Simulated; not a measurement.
# Cerium, fcc under PBE: how the plane-wave cutoff moves the result

How high must the plane-wave cutoff be for energy and pressure to settle? The geometry was relaxed under PBE beforehand and stays fixed; 9 values are run, from 150 to 800 eV. Wanted are the values from which on the energy stays within 10 and 1 meV/atom, and the pressure within 0.5 GPa, of the last run. Within the series other settings stay, but some runs also write fields, which adds to their time. Spin polarisation is left out.

Method: DFT PBE, plane waves with PAW, scalar-relativistic.

### Step 1. The structure to begin with

The structure is cubic, space group Fm-3m (No. 225). Conventional cell: a = 4.755 Å, b = 4.755 Å, c = 4.755 Å, α = 90.00°, β = 90.00°, γ = 90.00°. Ce (site symmetry m-3m) is surrounded by 12 Ce at 3.36 Å.

Coordinates:

```xyz
1
Lattice="0.0000 2.3775 2.3775 2.3775 0.0000 2.3775 2.3775 2.3775 0.0000" Properties=species:S:1:pos:R:3 pbc="T T T"
Ce    0.0000    0.0000    0.0000
```

### Step 2. A run at the usual settings, for scale

File input.yaml:

```yaml
crystal:
  lattice:
    - [0.0, 2.3774557595, 2.3774557595]
    - [2.3774557595, 0.0, 2.3774557595]
    - [2.3774557595, 2.3774557595, 0.0]
  atoms:
    - { symbol: Ce, position: [0.0, 0.0, 0.0] }
hamiltonian:
  xc: pbe
  pseudopotentials:
    kind: paw
    paw:
      Ce: "pseudopotentials/Ce.paw"
basis:
  ecutwfc: 420
  fft_grid_basis: typed
kpoints:
  mp_grid: { grid: [15, 15, 15], shift: [0, 0, 0] }
magnetization:
  spin_polarized: false
scf:
  occupations: { method: fermi_dirac, width: 0.1 }
  lower_state_search: "off"
output:
  stress: true
```

The run is started by

```
$ dft run input.yaml --threads 1 --pin off --max-ram 3584MiB --backend cpu --events-out ev --progress --plain --runs-dir out
```

Output (excerpt; [...] marks lines left out):

```text
band count auto-derived: 16 (N_el = 12.0; filled up to band 6; 10 by the electrons, moments and atoms)
[...]
Pseudopotentials: kind: paw
Pseudopotential: Ce, paw, valence charge 12, recommended cutoff 420 eV (normal), <dir>
Functional definition: PBE
[...]
Crystal: 1 atoms, lattice volume = 26.876 Å³
Basis set: ecut = 420 eV, 531 PW (Γ)
Bands: 16, of which v1, the nominal top of the filled ones, is band 6 counted from 1 (5 counted from 0)
Symmetry: 48 space group operations
Space group: Fm-3m (ITA 225), of the structure as read, at distance tolerance 3.0e-5 Å
k-points: 120 of 3375
[...]
SCF iter   1: F=—  HF=-6575.632466 eV  |F-HF|=—  |Δ(HF+E_count)|=         —  Δρ=7.89e-3  dr2=8.65e-3  ethr=1.77e-3  ⟨swp⟩=5.5  Hψ=10666  notcnv=0
[...]
SCF iter   6: F=-6575.638092 eV  HF=-6575.638092 eV  |F-HF|=2.16e-8  |Δ(HF+E_count)|=   2.41e-9  Δρ=1.04e-5  dr2=2.56e-8  ethr=8.33e-10  ⟨swp⟩=4.1  Hψ=4964  notcnv=0
[...]
SCF converged after 6 iterations
Free energy (F): -6575.638092 eV
[...]
E sigma→0 (E₀):  -6575.588886 eV
Entropy (-TS):   -0.098412 eV (-98.412 meV/atom)
Fermi energy:    16.102437 eV
[...]
--- Stress (GPa, compression-positive) ---
       -0.073037       0.000000       0.000000
        0.000000      -0.073037       0.000000
        0.000000      -0.000000      -0.073037
  P = ⅓ Tr σ = -0.0730 GPa (-0.730 kbar)
```

Run time: 4.2 s. Hardware: 1 thread of Intel Xeon Platinum 8259CL at 2.50GHz (Skylake/Cascade Lake), shared host; peak memory 0.52 GiB.

### Step 3. With a cutoff of 150 eV

The run at 150 eV.

input.yaml: that of step 2 with these lines changed.

```diff
@@ -14,6 +14,6 @@
 basis:
-  ecutwfc: 420
+  ecutwfc: 150
   fft_grid_basis: typed
 kpoints:
-  mp_grid: { grid: [15, 15, 15], shift: [0, 0, 0] }
+  mp_grid: { grid: [11, 11, 11], shift: [0, 0, 0] }
 magnetization:
```

The run is started by

```
$ dft run input.yaml --threads 1 --pin off --max-ram 3584MiB --backend cpu --events-out ev --progress --plain --runs-dir out
```

Output (excerpt; [...] marks lines left out):

```text
Warning: basis.ecutwfc = 150 eV is below the records' recommended 420 eV, and the density's cutoff is lower with it unless basis.ecutrho_ratio is high enough to keep the records' density cutoff: compare with a run at a higher cutoff
Warning: basis.ecutrho_ratio 4 (ecutrho = 600 eV, dense FFT grid 15×15×15): the grid does not resolve the core-correction charge of Ce (measure 0.11 e/Å^2.5); warned from 0.08. The energy and each atom's force then go with where the atoms sit on the grid: on a 12-atom cubic HfO2 cell [...]
band count auto-derived: 16 (N_el = 12.0; filled up to band 6; 10 by the electrons, moments and atoms)
[...]
[... 3 set-up lines as earlier in the session ...]
[...]
Crystal: 1 atoms, lattice volume = 26.876 Å³
Basis set: ecut = 150 eV, 113 PW (Γ)
Bands: 16, of which v1, the nominal top of the filled ones, is band 6 counted from 1 (5 counted from 0)
[... 2 set-up lines as earlier in the session ...]
k-points: 56 of 1331
[...]
SCF iter   1: F=—  HF=-6567.347353 eV  |F-HF|=—  |Δ(HF+E_count)|=         —  Δρ=1.84e-1  dr2=6.56e0  ethr=1.77e-3  ⟨swp⟩=4.3  Hψ=4020  notcnv=0  defer=3
[...]
SCF iter  11: F=-6565.186599 eV  HF=-6565.186599 eV  |F-HF|=3.10e-9  |Δ(HF+E_count)|=   1.44e-8  Δρ=4.01e-6  dr2=4.47e-9  ethr=7.71e-10  ⟨swp⟩=1.8  Hψ=2335  notcnv=0
[...]
SCF converged after 11 iterations
Free energy (F): -6565.186599 eV
[...]
E sigma→0 (E₀):  -6565.130099 eV
Entropy (-TS):   -0.113000 eV (-113.000 meV/atom)
Fermi energy:    16.333091 eV
[...]
--- Stress (GPa, compression-positive) ---
       21.629055       0.000000      -0.000000
       -0.000000      21.629055      -0.000000
       -0.000000      -0.000000      21.629055
  P = ⅓ Tr σ = 21.6291 GPa (216.291 kbar)
```

Wall time 1.4 s (1 thread of Intel Xeon Platinum 8259CL at 2.50GHz (Skylake/Cascade Lake), shared host); peak memory 0.46 GiB.

### Step 4. With a cutoff of 200 eV

The run at 200 eV.

input.yaml: that of step 3 with these lines changed.

```diff
@@ -14,3 +14,3 @@
 basis:
-  ecutwfc: 150
+  ecutwfc: 200
   fft_grid_basis: typed
```

The run is started by

```
$ dft run input.yaml --threads 1 --pin off --max-ram 3584MiB --backend cpu --events-out ev --progress --plain --runs-dir out
```

Output (excerpt; [...] marks lines left out):

```text
Warning: basis.ecutwfc = 200 eV is below the records' recommended 420 eV, and the density's cutoff is lower with it unless basis.ecutrho_ratio is high enough to keep the records' density cutoff: compare with a run at a higher cutoff
band count auto-derived: 16 (N_el = 12.0; filled up to band 6; 10 by the electrons, moments and atoms)
[...]
[... 3 set-up lines as earlier in the session ...]
[...]
Crystal: 1 atoms, lattice volume = 26.876 Å³
Basis set: ecut = 200 eV, 169 PW (Γ)
Bands: 16, of which v1, the nominal top of the filled ones, is band 6 counted from 1 (5 counted from 0)
[... 2 set-up lines as earlier in the session ...]
k-points: 56 of 1331
[...]
SCF iter   1: F=—  HF=-6573.890495 eV  |F-HF|=—  |Δ(HF+E_count)|=         —  Δρ=7.28e-2  dr2=9.72e-1  ethr=1.77e-3  ⟨swp⟩=4.5  Hψ=4077  notcnv=0
[...]
SCF iter   8: F=-6573.741091 eV  HF=-6573.741091 eV  |F-HF|=3.56e-9  |Δ(HF+E_count)|=   3.22e-8  Δρ=3.93e-6  dr2=4.20e-9  ethr=8.33e-10  ⟨swp⟩=3.4  Hψ=1931  notcnv=0
[...]
SCF converged after 8 iterations
Free energy (F): -6573.741091 eV
[...]
E sigma→0 (E₀):  -6573.683797 eV
Entropy (-TS):   -0.114588 eV (-114.588 meV/atom)
Fermi energy:    16.067937 eV
[...]
--- Stress (GPa, compression-positive) ---
       -4.312431      -0.000000      -0.000000
       -0.000000      -4.312431      -0.000000
        0.000000      -0.000000      -4.312431
  P = ⅓ Tr σ = -4.3124 GPa (-43.124 kbar)
```

Run time: 1.4 s. Hardware: 1 thread of Intel Xeon Platinum 8259CL at 2.50GHz (Skylake/Cascade Lake), shared host; peak memory 0.45 GiB.

### Step 5. With a cutoff of 250 eV

The run at 250 eV.

input.yaml: that of step 4 with these lines changed.

```diff
@@ -14,3 +14,3 @@
 basis:
-  ecutwfc: 200
+  ecutwfc: 250
   fft_grid_basis: typed
@@ -25 +25,5 @@
   stress: true
+  write_density: true
+  write_potential: true
+  elf: true
+  volumetric_format: npy
```

The run is started by

```
$ dft run input.yaml --threads 1 --pin off --max-ram 3584MiB --backend cpu --events-out ev --progress --plain --runs-dir out
```

Output (excerpt; [...] marks lines left out):

```text
Warning: basis.ecutwfc = 250 eV is below the records' recommended 420 eV, and the density's cutoff is lower with it unless basis.ecutrho_ratio is high enough to keep the records' density cutoff: compare with a run at a higher cutoff
band count auto-derived: 16 (N_el = 12.0; filled up to band 6; 10 by the electrons, moments and atoms)
[...]
[... 3 set-up lines as earlier in the session ...]
[...]
Crystal: 1 atoms, lattice volume = 26.876 Å³
Basis set: ecut = 250 eV, 259 PW (Γ)
Bands: 16, of which v1, the nominal top of the filled ones, is band 6 counted from 1 (5 counted from 0)
[... 2 set-up lines as earlier in the session ...]
k-points: 56 of 1331
[...]
SCF iter   1: F=—  HF=-6575.379621 eV  |F-HF|=—  |Δ(HF+E_count)|=         —  Δρ=2.01e-2  dr2=6.80e-2  ethr=1.77e-3  ⟨swp⟩=4.8  Hψ=4008  notcnv=0
[...]
SCF iter   6: F=-6575.379730 eV  HF=-6575.379730 eV  |F-HF|=1.78e-10  |Δ(HF+E_count)|=   2.08e-8  Δρ=6.56e-7  dr2=1.14e-10  ethr=8.33e-10  ⟨swp⟩=7.0  Hψ=3819  notcnv=0
[...]
SCF converged after 6 iterations
Free energy (F): -6575.379730 eV
[...]
E sigma→0 (E₀):  -6575.332539 eV
Entropy (-TS):   -0.094381 eV (-94.381 meV/atom)
Fermi energy:    16.078646 eV
[...]
--- Stress (GPa, compression-positive) ---
       -0.247082       0.000000      -0.000000
        0.000000      -0.247082      -0.000000
       -0.000000      -0.000000      -0.247082
  P = ⅓ Tr σ = -0.2471 GPa (-2.471 kbar)
--- Band table (eV; the first three rows and the last of 56) ---
  k-point 0: bands = ["-18.6146", "0.2107", "0.2107", "0.2107", "13.1914", "15.8693", "16.4811", "16.4811", "16.4811", "17.1900", "17.1900", "17.1900", "17.8241", "17.8241", "17.8241", "21.1828"]
[...]
```

It took 1.6 s on 1 thread of Intel Xeon Platinum 8259CL at 2.50GHz (Skylake/Cascade Lake), shared host; peak memory 0.46 GiB.

### Step 6. With a cutoff of 300 eV

The run at 300 eV.

input.yaml: that of step 5 with these lines changed.

```diff
@@ -14,3 +14,3 @@
 basis:
-  ecutwfc: 250
+  ecutwfc: 300
   fft_grid_basis: typed
@@ -25,5 +25 @@
   stress: true
-  write_density: true
-  write_potential: true
-  elf: true
-  volumetric_format: npy
```

The run is started by

```
$ dft run input.yaml --threads 1 --pin off --max-ram 3584MiB --backend cpu --events-out ev --progress --plain --runs-dir out
```

Output (excerpt; [...] marks lines left out):

```text
Warning: basis.ecutwfc = 300 eV is below the records' recommended 420 eV, and the density's cutoff is lower with it unless basis.ecutrho_ratio is high enough to keep the records' density cutoff: compare with a run at a higher cutoff
band count auto-derived: 16 (N_el = 12.0; filled up to band 6; 10 by the electrons, moments and atoms)
[...]
[... 3 set-up lines as earlier in the session ...]
[...]
Crystal: 1 atoms, lattice volume = 26.876 Å³
Basis set: ecut = 300 eV, 331 PW (Γ)
Bands: 16, of which v1, the nominal top of the filled ones, is band 6 counted from 1 (5 counted from 0)
[... 2 set-up lines as earlier in the session ...]
k-points: 56 of 1331
[...]
SCF iter   1: F=—  HF=-6575.611097 eV  |F-HF|=—  |Δ(HF+E_count)|=         —  Δρ=9.34e-3  dr2=1.32e-2  ethr=1.77e-3  ⟨swp⟩=5.5  Hψ=4162  notcnv=0
[...]
SCF iter   6: F=-6575.616394 eV  HF=-6575.616394 eV  |F-HF|=2.02e-9  |Δ(HF+E_count)|=   1.05e-8  Δρ=4.28e-6  dr2=3.12e-9  ethr=8.30e-10  ⟨swp⟩=2.9  Hψ=2569  notcnv=0
[...]
SCF converged after 6 iterations
Free energy (F): -6575.616394 eV
[...]
E sigma→0 (E₀):  -6575.568262 eV
Entropy (-TS):   -0.096263 eV (-96.263 meV/atom)
Fermi energy:    16.093837 eV
[...]
--- Stress (GPa, compression-positive) ---
        0.031588      -0.000000       0.000000
       -0.000000       0.031588       0.000000
        0.000000       0.000000       0.031588
  P = ⅓ Tr σ = 0.0316 GPa (0.316 kbar)
```

Wall time 1.4 s (1 thread of Intel Xeon Platinum 8259CL at 2.50GHz (Skylake/Cascade Lake), shared host); peak memory 0.46 GiB.

[end of part 1 of 2]
